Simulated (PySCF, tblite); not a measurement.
# C₃H₄O₂, a complex of two parts: NMR shifts, interaction energy, infrared bands, spin-spin couplings and core binding energies, part 3 of 3

tblite 0.8.0 and PySCF 2.14.0. Atoms count from 0, parts from 1. The steps go on from the part before.

### Step 8. J couplings: B3LYP/pcJ-1

The job: settings as JSON, then the geometry in Å.

```
{"job": {"kind": "j", "xc": "B3LYP", "basis": "pcJ-1"}, "charge": 0, "multiplicity": 1, "parts": [{"atoms": "0-4", "charge": 0, "multiplicity": 1}, {"atoms": "5-8", "charge": 0, "multiplicity": 1}]}
O      0.208304    -0.961128    -0.369806
C      0.033804     0.352215    -0.385368
O      0.905177     1.174914    -0.292660
H      1.161287    -1.158811    -0.266926
H     -1.039599     0.598035    -0.499713
C      3.391043    -2.011567    -0.046456
C      3.331003    -0.804104     0.010152
H      3.461772    -3.082516    -0.095447
H      3.228239     0.267017     0.048737
```

With the program's defaults for keys left out, this is: B3LYP/pcJ-1 indirect spin-spin coupling, non-relativistic, gas phase.

Output:

```text
coarse grid: 7912 points
cycle   1  E = -266.8832908112  dE =  6.152e-01  |g| = 9.836e-01  |ddm| = 2.501e+00
cycle   2  E = -266.4793859128  dE =  4.039e-01  |g| = 1.779e+00  |ddm| = 1.574e+00
cycle   3  E = -267.0338712566  dE = -5.545e-01  |g| = 3.549e-01  |ddm| = 1.192e+00
cycle   4  E = -267.0555354871  dE = -2.166e-02  |g| = 1.049e-01  |ddm| = 2.337e-01
cycle   5  E = -267.0571677846  dE = -1.632e-03  |g| = 3.133e-02  |ddm| = 6.063e-02
cycle   6  E = -267.0573469803  dE = -1.792e-04  |g| = 1.383e-02  |ddm| = 2.352e-02
cycle   7  E = -267.0573900270  dE = -4.305e-05  |g| = 4.490e-03  |ddm| = 9.564e-03
cycle   8  E = -267.0573946560  dE = -4.629e-06  |g| = 4.503e-04  |ddm| = 2.647e-03
final grid: 77528 points
cycle   9  E = -267.1172377643  dE = -1.278e-04  |g| = 5.016e-03  |ddm| = 1.690e-02
cycle  10  E = -267.1172312590  dE =  6.505e-06  |g| = 7.558e-03  |ddm| = 6.009e-03
cycle  11  E = -267.1172410709  dE = -9.812e-06  |g| = 1.870e-03  |ddm| = 4.586e-03
cycle  12  E = -267.1172416155  dE = -5.446e-07  |g| = 7.486e-04  |ddm| = 1.376e-03
cycle  13  E = -267.1172417118  dE = -9.636e-08  |g| = 2.316e-04  |ddm| = 4.327e-04
cycle  14  E = -267.1172417219  dE = -1.009e-08  |g| = 4.826e-05  |ddm| = 1.366e-04
cycle  15  E = -267.1172417224  dE = -4.935e-10  |g| = 2.011e-05  |ddm| = 3.702e-05
converged SCF energy = -267.1172417224

Indirect spin-spin couplings (Hz)
  i      j    bonds     total        FC       PSO       DSO        SD
  0 O    1 C    1     34.875    26.985     7.689    -0.113     0.315
  0 O    2 O    2     -7.832    -0.349    -8.668    -0.045     1.230
  0 O    3 H    1    -76.368   -67.696    -8.375    -0.370     0.073
  0 O    4 H    2    -41.539   -42.395     0.621     0.194     0.041
  0 O    6 C   99      0.510     0.474     0.054    -0.012    -0.007
  0 O    8 H   99      0.785     0.653     0.065     0.023     0.044
  1 C    2 O    1     28.355    16.955    13.930    -0.074    -2.456
  1 C    3 H    2     -6.980    -5.220    -1.053    -0.555    -0.153
  1 C    4 H    1    226.875   226.025    -0.749     1.167     0.431
  1 C    6 C   99     -0.463    -0.388    -0.048    -0.004    -0.023
  1 C    8 H   99     -0.243    -0.024    -0.112    -0.057    -0.051
  2 O    3 H    3      1.253    -1.684     2.364     0.044     0.530
  2 O    4 H    2    -10.140   -11.421     1.152     0.432    -0.302
  2 O    5 C   99     -0.433    -0.434     0.009     0.017    -0.024
  2 O    6 C   99     -2.985    -2.998     0.015    -0.026     0.024
  3 H    4 H    3     15.548    15.917     4.337    -4.691    -0.015
  3 H    5 C   99     -1.002    -1.088    -0.946     0.657     0.375
  3 H    6 C   99     -1.149    -1.094    -0.760     0.862    -0.157
  3 H    7 H   99      0.174     0.211    -0.768     0.797    -0.066
  3 H    8 H   99     -0.350    -0.593    -1.624     1.784     0.083
  4 H    5 C   99      0.214     0.249     0.229    -0.277     0.012
  4 H    6 C   99      1.385     1.415     0.268    -0.280    -0.018
  4 H    7 H   99     -0.222    -0.119     0.884    -0.982    -0.005
  5 C    6 C    1    200.029   179.905     7.965     0.038    12.122
  5 C    7 H    1    274.037   274.044    -1.073     0.359     0.706
  5 C    8 H    2     55.509    50.173     5.713    -1.213     0.836
  6 C    7 H    2     52.242    46.878     5.768    -1.250     0.847
  6 C    8 H    1    282.702   282.812    -1.336     0.447     0.779
  7 H    8 H    3     11.622    10.052     4.232    -3.261     0.600

== part 1 alone, relaxed ==
coarse grid: 4504 points
cycle   1  E = -189.5737384871  dE =  5.230e-01  |g| = 9.440e-01  |ddm| = 1.786e+00
cycle   2  E = -189.1432874012  dE =  4.305e-01  |g| = 1.793e+00  |ddm| = 1.505e+00
cycle   3  E = -189.7104840254  dE = -5.672e-01  |g| = 3.333e-01  |ddm| = 1.147e+00
cycle   4  E = -189.7290314732  dE = -1.855e-02  |g| = 9.247e-02  |ddm| = 2.101e-01
cycle   5  E = -189.7303676099  dE = -1.336e-03  |g| = 1.703e-02  |ddm| = 4.641e-02
cycle   6  E = -189.7304260805  dE = -5.847e-05  |g| = 4.384e-03  |ddm| = 1.251e-02
cycle   7  E = -189.7304297885  dE = -3.708e-06  |g| = 6.776e-04  |ddm| = 2.952e-03
final grid: 44368 points
cycle   8  E = -189.7716501884  dE = -9.397e-05  |g| = 4.374e-03  |ddm| = 7.213e-03
cycle   9  E = -189.7716427222  dE =  7.466e-06  |g| = 7.537e-03  |ddm| = 5.219e-03
cycle  10  E = -189.7716524536  dE = -9.731e-06  |g| = 1.321e-03  |ddm| = 4.228e-03
cycle  11  E = -189.7716527084  dE = -2.548e-07  |g| = 5.772e-04  |ddm| = 9.431e-04
cycle  12  E = -189.7716527668  dE = -5.844e-08  |g| = 1.164e-04  |ddm| = 2.879e-04
cycle  13  E = -189.7716527691  dE = -2.244e-09  |g| = 1.003e-05  |ddm| = 6.885e-05
cycle  14  E = -189.7716527691  dE = -1.791e-11  |g| = 1.629e-06  |ddm| = 7.581e-06
converged SCF energy = -189.7716527691

Indirect spin-spin couplings (Hz)
  i      j    bonds     total        FC       PSO       DSO        SD
  0 O    1 C    1     36.136    28.774     7.185    -0.106     0.282
  0 O    2 O    2     -7.380    -0.361    -8.233    -0.048     1.262
  0 O    3 H    1    -73.957   -63.545   -10.104    -0.297    -0.011
  0 O    4 H    2    -45.858   -46.647     0.536     0.204     0.049
  1 C    2 O    1     28.039    16.984    13.904    -0.064    -2.786
  1 C    3 H    2     -7.276    -5.521    -0.986    -0.628    -0.142
  1 C    4 H    1    230.155   229.291    -0.713     1.137     0.439
  2 O    3 H    3      1.958    -1.376     2.654     0.082     0.598
  2 O    4 H    2     -9.360   -10.569     1.074     0.460    -0.325
  3 H    4 H    3     16.002    16.441     4.540    -4.964    -0.014

== part 2 alone, relaxed ==
coarse grid: 3416 points
cycle   1  E = -77.2946981222  dE =  8.524e-02  |g| = 3.217e-01  |ddm| = 1.723e+00
cycle   2  E = -77.2978120516  dE = -3.114e-03  |g| = 2.977e-01  |ddm| = 5.038e-01
cycle   3  E = -77.3207167063  dE = -2.290e-02  |g| = 1.326e-02  |ddm| = 2.061e-01
cycle   4  E = -77.3207559665  dE = -3.926e-05  |g| = 1.723e-03  |ddm| = 1.044e-02
cycle   5  E = -77.3207565495  dE = -5.830e-07  |g| = 1.470e-04  |ddm| = 1.493e-03
final grid: 33160 points
cycle   6  E = -77.3389540994  dE = -3.349e-05  |g| = 2.412e-03  |ddm| = 1.173e-02
cycle   7  E = -77.3389542634  dE = -1.640e-07  |g| = 2.183e-03  |ddm| = 3.127e-03
cycle   8  E = -77.3389554902  dE = -1.227e-06  |g| = 3.863e-04  |ddm| = 1.587e-03
cycle   9  E = -77.3389554594  dE =  3.079e-08  |g| = 5.166e-04  |ddm| = 4.859e-04
cycle  10  E = -77.3389555265  dE = -6.713e-08  |g| = 5.785e-06  |ddm| = 2.853e-04
cycle  11  E = -77.3389555265  dE = -4.704e-12  |g| = 6.620e-07  |ddm| = 2.607e-06
converged SCF energy = -77.3389555265

Indirect spin-spin couplings (Hz)
  i      j    bonds     total        FC       PSO       DSO        SD
  0 C    1 C    1    213.581   192.025     8.861     0.017    12.678
  0 C    2 H    1    273.489   273.477    -0.996     0.305     0.703
  0 C    3 H    2     53.791    48.367     5.910    -1.313     0.827
  1 C    2 H    2     53.791    48.367     5.909    -1.312     0.827
  1 C    3 H    1    273.484   273.473    -0.996     0.305     0.703
  2 H    3 H    3     11.489     9.879     4.462    -3.482     0.631
```

Run time: 31 s. Hardware: 1 thread of Arm Neoverse V1, shared host; peak memory 0.9 GiB.

Beyond four bonds or across contacts, the largest of 1 Hz or more: O2–C6 -3.0 Hz, H4–C6 1.4 Hz, H3–C6 -1.1 Hz, H3–C5 -1.0 Hz.

Couplings of 1 Hz or more over one to four bonds, nine at most for each number (isotopes 13C, 1H, 17O):

```csv
pair,bonds,J (Hz),Fermi contact (Hz),dihedral (°)
C6–H8,1,282.7,282.8,–
C5–H7,1,274.0,274.0,–
C1–H4,1,226.9,226.0,–
C5–C6,1,200.0,179.9,–
O0–H3,1,-76.4,-67.7,–
O0–C1,1,34.9,27.0,–
C1–O2,1,28.4,17.0,–
C5–H8,2,55.5,50.2,–
C6–H7,2,52.2,46.9,–
O0–H4,2,-41.5,-42.4,–
O2–H4,2,-10.1,-11.4,–
O0–O2,2,-7.8,-0.3,–
C1–H3,2,-7.0,-5.2,–
H3–H4,3,15.5,15.9,-180
H7–H8,3,11.6,10.1,–
O2–H3,3,1.3,-1.7,0
```

Quadrupole couplings from the field gradients of the same density:

```csv
atom,isotope,eQq/h (MHz),η
O2,17O,9.572,0.21
O0,17O,-8.728,0.39
```

Against the parts alone, each relaxed by itself:

```csv
pair,alone (Hz),in the cluster,change (Hz)
C5–C6,213.6,200.0,-13.6
C6–H8,273.5,282.7,+9.2
O0–H4,-45.9,-41.5,+4.3
C1–H4,230.2,226.9,-3.3
O0–H3,-74.0,-76.4,-2.4
C5–H8,53.8,55.5,+1.7
```

### Step 9. Core-electron binding energies: SCAN, X2C

Same as in step 8 but for these lines:

```diff
@@ -1,2 +1,2 @@
-{"job": {"kind": "j", "xc": "B3LYP", "basis": "pcJ-1"}, "charge": 0, "multiplicity": 1, "parts": [{"atoms": "0-4", "charge": 0, "multiplicity": 1}, {"atoms": "5-8", "charge": 0, "multiplicity": 1}]}
+{"job": {"kind": "xps", "holes": 3}, "charge": 0, "multiplicity": 1, "parts": [{"atoms": "0-4", "charge": 0, "multiplicity": 1}, {"atoms": "5-8", "charge": 0, "multiplicity": 1}]}
 O      0.208304    -0.961128    -0.369806
```

With the program's defaults for keys left out, this is: delta-SCF UKS SCAN, pcX-2 on the ionised atom, pcseg-1 elsewhere, spin-free X2C.

Output:

```text
ground state, core basis on atom 0 (O), 121 functions
  cycle   1  E = -266.96228232  |g| = 9.14e-01
  cycle   2  E = -266.54908181  |g| = 1.71e+00
  cycle   3  E = -267.08568513  |g| = 4.11e-01
  cycle   4  E = -267.11727681  |g| = 1.15e-01
  cycle   5  E = -267.11935768  |g| = 3.90e-02
  cycle   6  E = -267.11960995  |g| = 2.37e-02
  cycle   7  E = -267.11975090  |g| = 6.86e-03
  cycle   8  E = -267.11976336  |g| = 6.98e-04
  cycle   9  E = -267.11976244  |g| = 1.46e-04
  E(ground) = -267.12938370 Eh
hole in O 1s of atom 0
  cycle   1  E = -246.46291663  |g| = 2.22e+00
  cycle   2  E = -245.00296338  |g| = 2.71e+00
  cycle   3  E = -246.82869911  |g| = 1.01e+00
  cycle   4  E = -247.04067465  |g| = 7.68e-01
  cycle   5  E = -247.25741361  |g| = 1.59e-01
  cycle   6  E = -247.26769339  |g| = 7.39e-02
  cycle   7  E = -247.26932992  |g| = 5.02e-02
  cycle   8  E = -247.27068521  |g| = 6.99e-03
  cycle   9  E = -247.27071165  |g| = 1.33e-03
  cycle  10  E = -247.27071234  |g| = 5.05e-04
  cycle  11  E = -247.27071286  |g| = 1.68e-04
  E(ion) = -247.28006420 Eh   <S^2> = 0.7621   hole on atom = 1.000   binding energy = 540.127 eV
ground state, core basis on atom 1 (C), 121 functions
  cycle   1  E = -267.09688472  |g| = 8.20e-02
  cycle   2  E = -267.09458667  |g| = 1.25e-01
  cycle   3  E = -267.09725051  |g| = 3.79e-02
  cycle   4  E = -267.09740721  |g| = 2.61e-02
  cycle   5  E = -267.09753533  |g| = 2.20e-03
  cycle   6  E = -267.09753596  |g| = 1.25e-03
  cycle   7  E = -267.09753691  |g| = 1.76e-04
  E(ground) = -267.10866882 Eh
hole in C 1s of atom 1
  cycle   1  E = -255.71902204  |g| = 1.49e+00
  cycle   2  E = -253.33194656  |g| = 2.37e+00
  cycle   3  E = -255.98412380  |g| = 6.72e-01
  cycle   4  E = -256.09873488  |g| = 5.87e-01
  cycle   5  E = -256.14512735  |g| = 4.85e-01
  cycle   6  E = -256.24128845  |g| = 1.01e-01
  cycle   7  E = -256.24028228  |g| = 7.99e-02
  cycle   8  E = -256.24347817  |g| = 4.48e-02
  cycle   9  E = -256.23961921  |g| = 7.88e-02
  cycle  10  E = -256.24374457  |g| = 4.15e-02
  cycle  11  E = -256.24537358  |g| = 3.37e-03
  cycle  12  E = -256.24537103  |g| = 4.57e-03
  cycle  13  E = -256.24539295  |g| = 1.01e-03
  cycle  14  E = -256.24539565  |g| = 4.26e-04
  E(ion) = -256.25499589 Eh   <S^2> = 0.8541   hole on atom = 1.000   binding energy = 295.343 eV
ground state, core basis on atom 6 (C), 121 functions
  cycle   1  E = -267.09487628  |g| = 6.17e-02
  cycle   2  E = -267.09423669  |g| = 5.90e-02
  cycle   3  E = -267.09433151  |g| = 5.33e-02
  cycle   4  E = -267.09500690  |g| = 1.45e-02
  cycle   5  E = -267.09505302  |g| = 1.12e-03
  cycle   6  E = -267.09505341  |g| = 1.97e-04
  E(ground) = -267.10752852 Eh
hole in C 1s of atom 6
  cycle   1  E = -255.82425898  |g| = 1.50e+00
  cycle   2  E = -249.94010598  |g| = 2.71e+00
  cycle   3  E = -252.78744090  |g| = 1.80e+00
  cycle   4  E = -256.25602489  |g| = 5.18e-01
  cycle   5  E = -256.21886016  |g| = 6.13e-01
  cycle   6  E = -256.37034146  |g| = 1.47e-01
  cycle   7  E = -256.37870262  |g| = 5.55e-02
  cycle   8  E = -256.38023590  |g| = 3.65e-02
  cycle   9  E = -256.38090603  |g| = 2.21e-02
  cycle  10  E = -256.38137109  |g| = 8.65e-03
  cycle  11  E = -256.38147121  |g| = 4.07e-03
  cycle  12  E = -256.38151941  |g| = 1.91e-03
  cycle  13  E = -256.38152740  |g| = 5.10e-04
  cycle  14  E = -256.38152686  |g| = 1.64e-04
  E(ion) = -256.39288231 Eh   <S^2> = 0.8678   hole on atom = 1.000   binding energy = 291.560 eV

== part 1 alone, relaxed ==
ground state, core basis on atom 0 (O), 83 functions
  cycle   1  E = -189.68372784  |g| = 8.70e-01
  cycle   2  E = -189.24622815  |g| = 1.72e+00
  cycle   3  E = -189.79039595  |g| = 3.88e-01
  cycle   4  E = -189.81750024  |g| = 9.66e-02
  cycle   5  E = -189.81905423  |g| = 2.22e-02
  cycle   6  E = -189.81916856  |g| = 5.46e-03
  cycle   7  E = -189.81917500  |g| = 8.89e-04
  cycle   8  E = -189.81917572  |g| = 1.27e-04
  E(ground) = -189.82414725 Eh
hole in O 1s of atom 0
  cycle   1  E = -169.15114537  |g| = 2.22e+00
  cycle   2  E = -168.23608574  |g| = 2.47e+00
  cycle   3  E = -169.51550499  |g| = 1.03e+00
  cycle   4  E = -169.79755621  |g| = 6.24e-01
  cycle   5  E = -169.94399818  |g| = 6.89e-02
  cycle   6  E = -169.94549603  |g| = 2.29e-02
  cycle   7  E = -169.94572712  |g| = 5.19e-03
  cycle   8  E = -169.94574049  |g| = 1.14e-03
  cycle   9  E = -169.94574261  |g| = 4.21e-04
  E(ion) = -169.95152024 Eh   <S^2> = 0.7630   hole on atom = 1.000   binding energy = 540.762 eV
ground state, core basis on atom 1 (C), 83 functions
  cycle   1  E = -189.79555384  |g| = 8.24e-02
  cycle   2  E = -189.79320937  |g| = 1.27e-01
  cycle   3  E = -189.79594160  |g| = 3.77e-02
  cycle   4  E = -189.79609659  |g| = 2.58e-02
  cycle   5  E = -189.79622101  |g| = 8.86e-04
  cycle   6  E = -189.79622021  |g| = 2.45e-04
  E(ground) = -189.80363912 Eh
hole in C 1s of atom 1
  cycle   1  E = -178.41331362  |g| = 1.49e+00
  cycle   2  E = -177.51754823  |g| = 2.06e+00
  cycle   3  E = -178.72341706  |g| = 7.38e-01
  cycle   4  E = -178.78347584  |g| = 5.91e-01
  cycle   5  E = -178.90247847  |g| = 2.69e-01
  cycle   6  E = -178.93114826  |g| = 3.43e-02
  cycle   7  E = -178.93165687  |g| = 7.44e-03
  cycle   8  E = -178.93172557  |g| = 3.52e-03
  cycle   9  E = -178.93176402  |g| = 2.79e-03
  cycle  10  E = -178.93179152  |g| = 9.82e-04
  cycle  11  E = -178.93179533  |g| = 3.99e-04
  E(ion) = -178.93797148 Eh   <S^2> = 0.7959   hole on atom = 1.000   binding energy = 295.670 eV

== part 2 alone, relaxed ==
ground state, core basis on atom 1 (C), 69 functions
  cycle   1  E = -77.28463839  |g| = 3.71e-01
  cycle   2  E = -77.27975002  |g| = 3.87e-01
  cycle   3  E = -77.32041782  |g| = 1.91e-02
  cycle   4  E = -77.32019647  |g| = 3.47e-02
  cycle   5  E = -77.32052179  |g| = 1.46e-03
  cycle   6  E = -77.32052192  |g| = 3.50e-04
  E(ground) = -77.32177774 Eh
hole in C 1s of atom 1
  cycle   1  E = -66.06690459  |g| = 1.50e+00
  cycle   2  E = -65.23300203  |g| = 1.85e+00
  cycle   3  E = -66.22639498  |g| = 9.18e-01
  cycle   4  E = -66.58371867  |g| = 2.44e-01
  cycle   5  E = -66.61588049  |g| = 3.97e-02
  cycle   6  E = -66.61719291  |g| = 1.35e-02
  cycle   7  E = -66.61768004  |g| = 9.09e-03
  cycle   8  E = -66.61800948  |g| = 5.66e-03
  cycle   9  E = -66.61808222  |g| = 1.47e-03
  cycle  10  E = -66.61808570  |g| = 4.21e-04
  E(ion) = -66.61839007 Eh   <S^2> = 0.8636   hole on atom = 1.000   binding energy = 291.254 eV
```

Wall time 31 s (1 thread of Arm Neoverse V1, shared host); peak memory 0.68 GiB.

The holes in one table. −ε is the ground-state orbital energy:

```csv
hole,stands for,environment,ΔSCF (eV),−ε (eV),⟨S²⟩
O1s on O0,O0,"oxygen bonded to C, H",540.13,518.1,0.762
C1s on C1,C1,"carbon bonded to 2 O, H",295.34 (doubtful),277.3,0.854
C1s on C6,C6,"carbon bonded to C, H",291.56 (doubtful),274.3,0.868
```

Doubtful: the ion did not converge, its hole moved, or its ⟨S²⟩ is well above 0.75.

What binding changes (parts relaxed alone, same level, their own basis):

```csv
hole,alone (eV),in the cluster,change (eV)
O1s on O0,540.76,540.13,-0.63
```

### Step 10. Comparing the runs

Energies in kcal/mol, with wall time:

```csv
run,counterpoise,BSSE,electrostatic,Pauli,orbital,dispersion,time
wB97M-D3(BJ)/def2-TZVPD,-5.42,0.09,-8.65,8.95,-4.21,-1.59,59 s
PBE0-D3(BJ)/def2-TZVPD,-5.73,0.08,-8.43,8.35,-4.60,-1.12,26 s
```

### Step 11. Summary of results

What follows sums up all 3 parts.

```
                                                    quantity                                                                                   value
                                   binding energy (GFN2-xTB)                                                                          -4.27 kcal/mol
                        rotational constants (main isotopes)                                                                   10.19, 2.51, 2.02 GHz
                       shieldings of C, H, O (PBE0/pcSseg-2)  C1 13.4, C6 98.6, C5 105.1, H3 22.1, H4 23.3, H8 28.6, H7 29.6, O2 -100.1 ppm and more
                             largest proton shift on binding                                                                           H3, +3.23 ppm
  interaction energy, counterpoise (wB97M-D3(BJ)/def2-TZVPD)                                                                          -5.42 kcal/mol
                                         superposition error                                                                           0.09 kcal/mol
                           binding energy (with deformation)                                                                          -5.05 kcal/mol
      strongest single infrared mode (PBE0-D3(BJ)/def2-SVPD)                                                                               3599 cm⁻¹
                 largest coupling of the table (B3LYP/pcJ-1)                                                                 1J(C,H) C6–H8, 282.7 Hz
O1s binding energies, SCAN/pcX-2 (standing for 1 of 2 atoms)                                                                            O0 540.13 eV
 range of the interaction energy over the runs of this table                                                                 -5.73 to -5.42 kcal/mol
```

In the structure that the search hands on, at its xTB geometry, the leading contact, judged by the atoms' radii, is H3···C6 (inside the van der Waals sum, 2.16 Å). A later relaxation moves these distances. The start of the PBE0/def2-SVPD relaxation was shaken at random by about 0.01 Å, so part of the energy gained, and of the first lengths quoted, undoes that. At PBE0/pcSseg-2: The largest span, 626 ppm, is at O2, where the paramagnetic term is -498 ppm. On binding (GIAO PBE0/pcSseg-2 NMR shielding, non-relativistic, gas phase), H3 moves most among the protons, 3.23 ppm downfield. The attractive terms split as electrostatic 60 %, orbital 29 %, dispersion 11 %, against 8.95 kcal/mol of Pauli repulsion. No mode is imaginary at PBE0-D3(BJ)/def2-SVPD; the softest lies at 73 cm⁻¹. In the run at B3LYP/pcJ-1, the largest coupling of the table is C6–H8, 282.7 Hz, of which the Fermi-contact term gives 282.8 Hz. Binding moves the O1s level of O0 by -0.63 eV. The interaction energy runs from -5.73 (PBE0-D3(BJ)/def2-TZVPD) to -5.42 kcal/mol (wB97M-D3(BJ)/def2-TZVPD).
